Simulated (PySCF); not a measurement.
Estimate the missing entries of this data sheet.

Compound: 2-chlorothiophene, C4H3ClS.
SMILES: `Clc1cccs1`

```csv
property,level,value
point group of the GFN2-xTB geometry,GFN2-xTB,?
"rotational constants A, B, C of the GFN2-xTB geometry",GFN2-xTB,"5.388, 1.881, 1.394 GHz"
dipole moment,CAM-B3LYP/def2-SVPD,?
HOMO energy,CAM-B3LYP/def2-SVPD,-8.09 eV
LUMO energy,CAM-B3LYP/def2-SVPD,?
lowest singlet excitation,TDDFT CAM-B3LYP/def2-SVPD,"5.44 eV (228 nm, f = 0.139)"
lowest triplet excitation (Tamm–Dancoff),TDA CAM-B3LYP/def2-SVPD,3.57 eV
static isotropic polarisability,CAM-B3LYP/def2-SVPD,75.5 au
electronic spatial extent ⟨r²⟩ about the centre of nuclear charge,CAM-B3LYP/def2-SVPD,?
13C chemical shifts (computed TMS as zero) by class,GIAO PBE0/pcSseg-1,"147.5 (1 C), 132.4 (1 C), 131.3 (1 C), 130.4 (1 C) ppm"
1H chemical shifts (computed TMS as zero) by class,GIAO PBE0/pcSseg-1,"7.05 (1 H), 7.04 (1 H), 6.96 (1 H) ppm"
"isotropic shieldings of nuclei other than C and H, by class",GIAO PBE0/pcSseg-1,"255 (1 S), 753 (1 Cl) ppm"
```

Electronic properties: PySCF, gas phase, density fitting.

(1) Give the electronic spatial extent ⟨r²⟩ about the centre of nuclear charge.

(2) Give the dipole moment.

(3) The LUMO energy?

(4) What is the point group of the GFN2-xTB geometry?

Answers

(1) 790 bohr².

(2) 1.70 D.

(3) 0.24 eV.

(4) Cs.

The principal polarisabilities are 49.5, 80.9 and 96.1 au; their mean is the isotropic value. The vertical singlet–triplet gap S1 − T1 is 1.87 eV (TDDFT singlet less Tamm–Dancoff triplet; S1: HOMO→LUMO, weight 0.96; T1: HOMO→LUMO, weight 0.93). The 8 singlets span 5.44 to 7.33 eV, and their oscillator strengths add up to 0.24.

For the TDDFT job (CAM-B3LYP/def2-SVPD), on x86-64 server, one thread, on a shared host, this took 15 s.
